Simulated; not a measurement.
# C3H5F: a reaction over two bond lengths

How does the energy of C₃H₅F change over two coordinates at once? A grid of runs gives the map.

Computed with an electronic-structure code. Level: RKS PBE0-D4/def2-SVP.

### Step 1. Reference run: C3H5F, relaxed

input.yaml

```yaml
crystal:
  periodic: [false, false, false]
  atoms:
    - { symbol: H, position_ang: [-0.351191, -0.865953, -0.321844] }
    - { symbol: C, position_ang: [0.810261, -0.241821, -0.795447] }
    - { symbol: C, position_ang: [0.229988, 0.56929, 0.212083] }
    - { symbol: F, position_ang: [0.703314, 1.743511, 0.645184] }
    - { symbol: C, position_ang: [-0.93914, -0.077462, 0.677528] }
    - { symbol: H, position_ang: [1.911581, -0.311493, -0.927558] }
    - { symbol: H, position_ang: [0.268219, -0.30384, -1.757394] }
    - { symbol: H, position_ang: [-0.80176, -1.008682, 1.257897] }
    - { symbol: H, position_ang: [-1.831371, 0.49645, 1.009553] }
basis:
  gaussian: { orbitals: def2-SVP }
hamiltonian:
  xc: pbe0
  dispersion: d4
output:
  forces: true
relax:
  f_tol: 0.02
  max_steps: 120
  constraints: [{ distance: [0, 4] }, { distance: [0, 1] }]
  escape_saddle: false
```

The run is started by

```sh
$ dft run input.yaml --threads 1 --pin off --max-ram 2560MiB --backend cpu --events-out ev --progress --plain --runs-dir out
```

Output, shortened:

```text
Warning: RAYON_NUM_THREADS=1 ignored (pool sized by the plan → 1); use --threads N
[...]
Functional definition: PBE0
[...]
916 factors; integrals over basis functions are off by at most 3.9e-4 eV
[...]
mean field -5894.49026759 eV, -216.6185219051 hartree, gradient 1.6e-5 eV, S^2 0.000000; 0 other end points of the search recorded, 0 dependent functions left out
[...]
reference -5894.49028707 eV, -216.6185226209 hartree; 16, 16 occupied and 65, 65 virtual orbitals, 916 factors
relax step   1: F+E_penalty+E_count = -5894.59387048 eV  Δ(F+E_penalty+E_count) = +0.000e0 eV  max|allowed force component| = 6.384e-1 eV/Å  Δτ_max = 0.0000 Å  (26 SCF iters, accepted)
[...]
relax step   2: F+E_penalty+E_count = -5894.61175431 eV  Δ(F+E_penalty+E_count) = -1.788e-2 eV  max|allowed force component| = 2.683e-1 eV/Å  Δτ_max = 0.0169 Å  (27 SCF iters, accepted)
[...]
relax step   3: F+E_penalty+E_count = -5894.61382166 eV  Δ(F+E_penalty+E_count) = -2.067e-3 eV  max|allowed force component| = 1.326e-2 eV/Å  Δτ_max = 0.0090 Å  (26 SCF iters, accepted)
  distance H 0 - C 4 held at 1.402193 Å   reaction = -8.0555e-1 eV/Å
  distance H 0 - C 1 held at 1.401004 Å   reaction = -6.2189e-1 eV/Å
916 factors; integrals over basis functions are off by at most 3.8e-4 eV
[...]
mean field -5894.51016959 eV, -216.6192532899 hartree, gradient 4.2e-5 eV, S^2 0.000000; 1 other end points of the search recorded, 0 dependent functions left out
[...]
reference -5894.51018901 eV, -216.6192540038 hartree; 16, 16 occupied and 65, 65 virtual orbitals, 916 factors
Total energy: -5894.61384108 eV, -216.6230631470 hartree
Atom 0 at    -0.352668    -0.868945    -0.322718 Å, force    -0.180310    -0.738839    -0.364379 eV/Å
Atom 1 at     0.807911    -0.237122    -0.788193 Å, force     0.519487     0.272933    -0.207891 eV/Å
Atom 2 at     0.228116     0.565305     0.210353 Å, force    -0.001630    -0.005916     0.005284 eV/Å
Atom 3 at     0.695274     1.725536     0.637672 Å, force     0.003342     0.013258     0.003236 eV/Å
Atom 4 at    -0.932515    -0.071798     0.674517 Å, force    -0.337991     0.463047     0.566570 eV/Å
Atom 5 at     1.899614    -0.306737    -0.918123 Å, force     0.000629     0.000377     0.000834 eV/Å
Atom 6 at     0.261784    -0.302362    -1.736700 Å, force    -0.006350     0.000050    -0.002801 eV/Å
Atom 7 at    -0.790891    -1.000811     1.239198 Å, force     0.003261    -0.005784    -0.001436 eV/Å
Atom 8 at    -1.816723     0.496933     1.003996 Å, force    -0.000439     0.000874     0.000584 eV/Å
Dipole moment:    -0.071916    -0.174731    -0.062601 e Å
```

Run time: 12 s. Hardware: 1 thread of Intel Xeon Platinum 8259CL at 2.50GHz (Skylake/Cascade Lake), shared host; peak memory 0.17 GiB.

Along the way:

| step | energy from step 1 (eV) | largest force component (eV/Å) |
| --- | --- | --- |
| 1 | 0.0000 | 0.6384 |
| 2 | -0.0179 | 0.2683 |
| 3 | -0.0200 | 0.0133 |

Close pairs (by a distance rule), those that changed most:

| bond | before (Å) | after (Å) | change (Å) |
| --- | --- | --- | --- |
| C3–F4 | 1.338 | 1.322 | -0.016 |
| C3–C5 | 1.415 | 1.403 | -0.012 |
| C2–C3 | 1.418 | 1.406 | -0.012 |
| C5–H9 | 1.112 | 1.102 | -0.010 |
| C2–H6 | 1.111 | 1.102 | -0.010 |
| C5–H8 | 1.106 | 1.096 | -0.009 |
| C2–H7 | 1.106 | 1.096 | -0.009 |

### Step 2. The grid

The axes are (1) distance H1–C5 (bond that forms): 10 values from 0.963 to 2.463 Å; (2) distance H1–C2 (bond that breaks): 10 values from 0.963 to 2.163 Å.

Relaxed at each point: all other coordinates. Energies count from a guessed transition structure relaxed with its forming and breaking bonds held. Points are written as (first, second).

Below, 3 of the grid's runs; all are launched alike.

### Step 3. Point (2.463 Å, 1.146 Å)

input.yaml

```yaml
crystal:
  periodic: [false, false, false]
  atoms:
    - { symbol: H, position_ang: [0.216676, -1.359548, -0.644627] }
    - { symbol: C, position_ang: [0.701068, -0.332186, -0.796968] }
    - { symbol: C, position_ang: [0.003549, 0.535225, 0.166069] }
    - { symbol: F, position_ang: [0.379919, 1.81261, 0.1997] }
    - { symbol: C, position_ang: [-0.953656, 0.087265, 0.968887] }
    - { symbol: H, position_ang: [1.780123, -0.440651, -0.610792] }
    - { symbol: H, position_ang: [0.557122, -0.04772, -1.850121] }
    - { symbol: H, position_ang: [-1.200344, -0.968276, 0.877445] }
    - { symbol: H, position_ang: [-1.484556, 0.713277, 1.690408] }
basis:
  gaussian: { orbitals: def2-SVP }
hamiltonian:
  xc: pbe0
  dispersion: d4
output:
  forces: true
relax:
  f_tol: 0.02
  max_steps: 50
  escape_saddle: false
  constraints: [{ distance: [0, 4] }, { distance: [0, 1] }]
scf:
  lower_state_search: "off"
```

The run is started by

```sh
$ dft run input.yaml --threads 1 --pin off --max-ram 2560MiB --backend cpu --events-out ev --progress --plain --runs-dir out
```

Output, shortened:

```text
Warning: RAYON_NUM_THREADS=1 ignored (pool sized by the plan → 1); use --threads N
[...]
Functional definition: PBE0
[...]
912 factors; integrals over basis functions are off by at most 4.0e-4 eV
[...]
mean field -5897.78469527 eV, -216.7395898891 hartree, gradient 4.7e-6 eV, S^2 0.000000; 0 other end points of the search recorded, 0 dependent functions left out
[...]
reference -5897.78471633 eV, -216.7395906630 hartree; 16, 16 occupied and 65, 65 virtual orbitals, 912 factors
relax step   1: F+E_penalty+E_count = -5897.88781973 eV  Δ(F+E_penalty+E_count) = +0.000e0 eV  max|allowed force component| = 3.055e-1 eV/Å  Δτ_max = 0.0000 Å  (13 SCF iters, accepted)
[...]
relax step   3: F+E_penalty+E_count = -5897.91489496 eV  Δ(F+E_penalty+E_count) = -5.703e-3 eV  max|allowed force component| = 3.689e-2 eV/Å  Δτ_max = 0.0357 Å  (18 SCF iters, accepted)
[...]
Atom 0 at     0.221589    -1.367853    -0.652346 Å, force     0.968947     1.077353    -0.614038 eV/Å
Atom 1 at     0.710208    -0.343206    -0.809397 Å, force    -0.685391    -1.419955     0.225660 eV/Å
Atom 2 at     0.000044     0.512132     0.162046 Å, force     0.006004     0.001714    -0.018018 eV/Å
Atom 3 at     0.387690     1.790158     0.184086 Å, force    -0.006851    -0.001694     0.010393 eV/Å
Atom 4 at    -0.958922     0.066231     0.965111 Å, force    -0.276452     0.335945     0.403006 eV/Å
Atom 5 at     1.790584    -0.402489    -0.606081 Å, force    -0.001503    -0.002991     0.000884 eV/Å
Atom 6 at     0.565756    -0.008745    -1.848307 Å, force    -0.001697    -0.002837     0.000549 eV/Å
Atom 7 at    -1.260361    -0.979619     0.933252 Å, force    -0.001443     0.004359    -0.001970 eV/Å
Atom 8 at    -1.456687     0.733386     1.671636 Å, force    -0.001614     0.008105    -0.006465 eV/Å
Dipole moment:     0.011111    -0.282472    -0.099194 e Å
Checks for a lower state left out: stability, starts, cluster_reference, orbital_swaps, neighbouring_geometries, increment
```

It took 12 s on 1 thread of Intel Xeon Platinum 8259CL at 2.50GHz (Skylake/Cascade Lake), shared host; peak memory 0.14 GiB.

That is −319 kJ/mol from the zero.

### Step 4. Point (1.507 Å, 1.267 Å)

input.yaml

```yaml
crystal:
  periodic: [false, false, false]
  atoms:
    - { symbol: H, position_ang: [-0.142889, -0.938155, -0.171083] }
    - { symbol: C, position_ang: [0.743767, -0.321019, -0.833105] }
    - { symbol: C, position_ang: [0.09123, 0.600913, 0.106405] }
    - { symbol: F, position_ang: [0.34946, 1.894646, 0.262273] }
    - { symbol: C, position_ang: [-0.844398, -0.041051, 0.815901] }
    - { symbol: H, position_ang: [1.80838, -0.513205, -0.646901] }
    - { symbol: H, position_ang: [0.565362, -0.112667, -1.896011] }
    - { symbol: H, position_ang: [-1.139976, -1.095503, 0.804239] }
    - { symbol: H, position_ang: [-1.431037, 0.52604, 1.558284] }
basis:
  gaussian: { orbitals: def2-SVP }
hamiltonian:
  xc: pbe0
  dispersion: d4
output:
  forces: true
relax:
  f_tol: 0.02
  max_steps: 50
  escape_saddle: false
  constraints: [{ distance: [0, 4] }, { distance: [0, 1] }]
scf:
  lower_state_search: "off"
```

The run is started by

```sh
$ dft run input.yaml --threads 1 --pin off --max-ram 2560MiB --backend cpu --events-out ev --progress --plain --runs-dir out
```

Output:

```text
Warning: RAYON_NUM_THREADS=1 ignored (pool sized by the plan → 1); use --threads N
The last accepted step is kept in <dir> (removed where the run ends without a failure and the disk answers)
Engine: dft, x86_64-unknown-linux-gnu
Functional definition: PBE0
  parameter a = 0.25
  parameter kappa = 0.804
  parameter beta = 0.06672455060314922
  exchange = (1 - a)*pbe_x(kappa = kappa, mu = beta*pi^2/3) + a*exact_x
  correlation = pbe_c(beta = beta)
these checks for a lower state are left out or cut short: stability, starts, cluster_reference, orbital_swaps, neighbouring_geometries, increment
917 factors; integrals over basis functions are off by at most 3.9e-4 eV
mean field evaluation 1: about -5890.3343 eV, gradient 4.5e1 eV
mean field evaluation 2: about -5889.7430 eV, gradient 4.7e1 eV
mean field evaluation 4: about -5895.2839 eV, gradient 2.0e0 eV
mean field evaluation 8: about -5895.2871 eV, gradient 5.4e-2 eV
mean field evaluation 16: about -5895.2871 eV, gradient 6.2e-7 eV
mean field -5895.28714499 eV, -216.6478066093 hartree, gradient 6.2e-7 eV, S^2 0.000000; 0 other end points of the search recorded, 0 dependent functions left out
the calculation of the forces begins
reference -5895.28716504 eV, -216.6478073459 hartree; 16, 16 occupied and 65, 65 virtual orbitals, 917 factors
relax step   1: F+E_penalty+E_count = -5895.39116634 eV  Δ(F+E_penalty+E_count) = +0.000e0 eV  max|allowed force component| = 3.718e-1 eV/Å  Δτ_max = 0.0000 Å  (14 SCF iters, accepted)
  distance H 0 - C 4 held at 1.507000 Å   reaction = -4.7061e0 eV/Å
  distance H 0 - C 1 held at 1.267000 Å   reaction = +2.2180e0 eV/Å
these checks for a lower state are left out or cut short: stability, starts, cluster_reference, orbital_swaps, neighbouring_geometries, increment
917 factors; integrals over basis functions are off by at most 3.9e-4 eV
mean field -5895.30587079 eV, -216.6484947698 hartree, gradient 1.0e-6 eV, S^2 0.000000; 0 other end points of the search recorded, 0 dependent functions left out
the calculation of the forces begins
reference -5895.30589086 eV, -216.6484955073 hartree; 16, 16 occupied and 65, 65 virtual orbitals, 917 factors
relax step   2: F+E_penalty+E_count = -5895.40999633 eV  Δ(F+E_penalty+E_count) = -1.883e-2 eV  max|allowed force component| = 8.900e-2 eV/Å  Δτ_max = 0.0347 Å  (18 SCF iters, accepted)
  distance H 0 - C 4 held at 1.507000 Å   reaction = -4.7385e0 eV/Å
  distance H 0 - C 1 held at 1.267000 Å   reaction = +2.3845e0 eV/Å
these checks for a lower state are left out or cut short: stability, starts, cluster_reference, orbital_swaps, neighbouring_geometries, increment
917 factors; integrals over basis functions are off by at most 3.9e-4 eV
mean field -5895.30702822 eV, -216.6485373046 hartree, gradient 9.6e-7 eV, S^2 0.000000; 0 other end points of the search recorded, 0 dependent functions left out
the calculation of the forces begins
reference -5895.30704830 eV, -216.6485380422 hartree; 16, 16 occupied and 65, 65 virtual orbitals, 917 factors
relax step   3: F+E_penalty+E_count = -5895.41119127 eV  Δ(F+E_penalty+E_count) = -1.195e-3 eV  max|allowed force component| = 5.021e-2 eV/Å  Δτ_max = 0.0076 Å  (19 SCF iters, accepted)
  distance H 0 - C 4 held at 1.507000 Å   reaction = -4.7453e0 eV/Å
  distance H 0 - C 1 held at 1.267000 Å   reaction = +2.4443e0 eV/Å
these checks for a lower state are left out or cut short: stability, starts, cluster_reference, orbital_swaps, neighbouring_geometries, increment
917 factors; integrals over basis functions are off by at most 3.9e-4 eV
mean field evaluation 32: about -5895.3070 eV, gradient 2.9e-1 eV
mean field -5895.30724820 eV, -216.6485453887 hartree, gradient 1.1e-6 eV, S^2 0.000000; 0 other end points of the search recorded, 0 dependent functions left out
the calculation of the forces begins
reference -5895.30726828 eV, -216.6485461264 hartree; 16, 16 occupied and 65, 65 virtual orbitals, 917 factors
relax step   4: F+E_penalty+E_count = -5895.41142847 eV  Δ(F+E_penalty+E_count) = -2.372e-4 eV  max|allowed force component| = 9.995e-3 eV/Å  Δτ_max = 0.0046 Å  (15 SCF iters, accepted)
  distance H 0 - C 4 held at 1.507000 Å   reaction = -4.7469e0 eV/Å
  distance H 0 - C 1 held at 1.267000 Å   reaction = +2.4701e0 eV/Å
Total energy: -5895.41144855 eV, -216.6523746807 hartree
Atom 0 at    -0.128323    -0.930573    -0.171596 Å, force     3.947254    -1.574264    -4.379537 eV/Å
Atom 1 at     0.748011    -0.294831    -0.829744 Å, force    -1.712523    -1.246384     1.273085 eV/Å
Atom 2 at     0.088342     0.619361     0.111737 Å, force    -0.009630     0.003636     0.002948 eV/Å
Atom 3 at     0.348506     1.909148     0.262327 Å, force     0.004896     0.002321    -0.001288 eV/Å
Atom 4 at    -0.837797    -0.037672     0.813504 Å, force    -2.233374     2.816068     3.103305 eV/Å
Atom 5 at     1.797626    -0.544307    -0.623871 Å, force    -0.000177     0.000486     0.001458 eV/Å
Atom 6 at     0.535787    -0.139575    -1.896165 Å, force     0.005558     0.003646    -0.000676 eV/Å
Atom 7 at    -1.121580    -1.090922     0.768216 Å, force    -0.002373    -0.003030    -0.000336 eV/Å
Atom 8 at    -1.430674     0.509370     1.565594 Å, force     0.000368    -0.002478     0.001039 eV/Å
Dipole moment:    -0.070139    -0.243898    -0.008075 e Å
Checks for a lower state left out: stability, starts, cluster_reference, orbital_swaps, neighbouring_geometries, increment
```

It took 10 s on 1 thread of Intel Xeon Platinum 8259CL at 2.50GHz (Skylake/Cascade Lake), shared host; peak memory 0.15 GiB.

Along the way:

| step | energy from step 1 (eV) | largest force component (eV/Å) |
| --- | --- | --- |
| 1 | 0.0000 | 0.3718 |
| 2 | -0.0188 | 0.0890 |
| 3 | -0.0200 | 0.0502 |
| 4 | -0.0203 | 0.0100 |

Distances of close pairs at the start and the end, largest changes first:

| bond | before (Å) | after (Å) | change (Å) |
| --- | --- | --- | --- |
| C3–F4 | 1.328 | 1.324 | -0.004 |
| C5–H8 | 1.095 | 1.092 | -0.003 |
| C3–C5 | 1.338 | 1.335 | -0.003 |
| C2–H7 | 1.098 | 1.098 | +0.001 |
| C2–H6 | 1.098 | 1.098 | +0.001 |
| C2–C3 | 1.469 | 1.469 | -0.000 |
| C5–H9 | 1.103 | 1.103 | -0.000 |
| H1–C2 | 1.267 | 1.267 | +0.000 |

That is −77 kJ/mol from the zero.

(Part 1 of 2 ends here.)
